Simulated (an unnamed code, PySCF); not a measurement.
Species: AlH₃, net charge 0, singlet state. 
Structure (B3LYP-D3(BJ)/def2-TZVP (unnamed code) minimum search):
```xyz
4

Al     0.0000     0.0000     0.0000
H      0.6795    -0.4285     1.3607
H     -0.3300     1.5209    -0.2737
H     -0.3495    -1.0923    -1.0870
```

Quantity: atomisation energy (electronic, to ground-state atoms), in eV. Valence correlation only, unless marked. Open shells are spin-unrestricted. Spin-orbit coupling is left out. Non-relativistic. The coupled-cluster limit lacks core correlation, which all-electron functionals hold. CBS marks a two-point X^-3 extrapolation of the correlation energy; Hartree-Fock from the larger set (for Q and 5 zeta extrapolated as (X+1)exp(-9√X)).

```tsv
level	program	atomisation energy (eV)
r2SCAN0-D4/def2-TZVPD	unnamed code + dftd4	9.16
PW6B95-D4/def2-TZVPD	PySCF + dftd4	9.18
MN15/def2-TZVPD	PySCF	?
wB97X-V/def2-TZVPD	unnamed code	?
CCSD/cc-pV(D+d)Z	unnamed code	?
CCSD/cc-pV(5+d)Z	unnamed code	9.24
CCSD(T)/CBS(cc-pV(Q+d)Z,cc-pV(5+d)Z)	unnamed code	9.27
```

Problem. Some entries are withheld; supply them.

Solution. 
- MN15/def2-TZVPD, atomisation energy (eV): 9.42
- wB97X-V/def2-TZVPD, atomisation energy (eV): 9.33
- CCSD/cc-pV(D+d)Z, atomisation energy (eV): 8.67
